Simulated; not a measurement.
Start from `C=C(S)CF` and change one atom or group to get `C=C(S)OC`.

PBE0-D4/def2-TZVP geometries, multiplicity 1. Each molecule was computed in one conformer, which needn't be the lowest.

```json
{"property": "HOMO energy (PBE/def2-TZVPP) / eV", "`C=C(S)CF`": "-5.77"}
{"property": "LUMO energy (ωB97M-V/def2-TZVPP) / eV", "`C=C(S)CF`": "1.76"}
{"property": "HOMO energy (ωB97M-V/def2-TZVPP) / eV", "`C=C(S)CF`": "-9.06"}
{"property": "size of the dipole moment (PBE/def2-TZVPP) / D", "`C=C(S)CF`": "1.09"}
{"property": "HOMO energy (PBE0/def2-TZVPP) / eV", "`C=C(S)CF`": "-6.90"}
{"property": "HOMO–LUMO gap (B3LYP/def2-TZVPP) / eV", "`C=C(S)CF`": "6.15"}
```

Question: What does the change do to each property? (An estimate is asked.)

Answer: Computed: 
| property | `C=C(S)OC` | shift |
| --- | --- | --- |
| HOMO energy (PBE/def2-TZVPP) / eV | -5.32 | 0.45 |
| LUMO energy (ωB97M-V/def2-TZVPP) / eV | 2.34 | 0.58 |
| HOMO energy (ωB97M-V/def2-TZVPP) / eV | -8.62 | 0.44 |
| size of the dipole moment (PBE/def2-TZVPP) / D | 1.93 | 0.84 |
| HOMO energy (PBE0/def2-TZVPP) / eV | -6.45 | 0.45 |
| HOMO–LUMO gap (B3LYP/def2-TZVPP) / eV | 6.31 | 0.16 |

With PBE0 the HOMO rises by 0.45 eV and the LUMO rises by 0.62 eV, so the gap widens by about 0.17 eV. PBE moves the HOMO by 0.45 eV and ωB97M-V by 0.44 eV. Dipoles are sizes alone; their direction can turn.

B3LYP here is the variant with VWN-RPA as its local correlation; programs differ in this.

Positive LUMOs are unbound, so they and the gaps depend on the basis.

Wall-clock times of runs on species here (10 to 11 atoms): PBE0-D4/def2-TZVPP single point (2 runs), 2.1 to 2.4 s each; wB97M-V/def2-TZVPP single point (2 runs), 8 to 9.5 s each; PBE0-D4/def2-TZVP relaxation (2 runs), 20 to 22 s each. They ran on 4 threads of Arm Neoverse V1 or Arm Neoverse V2. The hosts were shared, and the program was a development build.
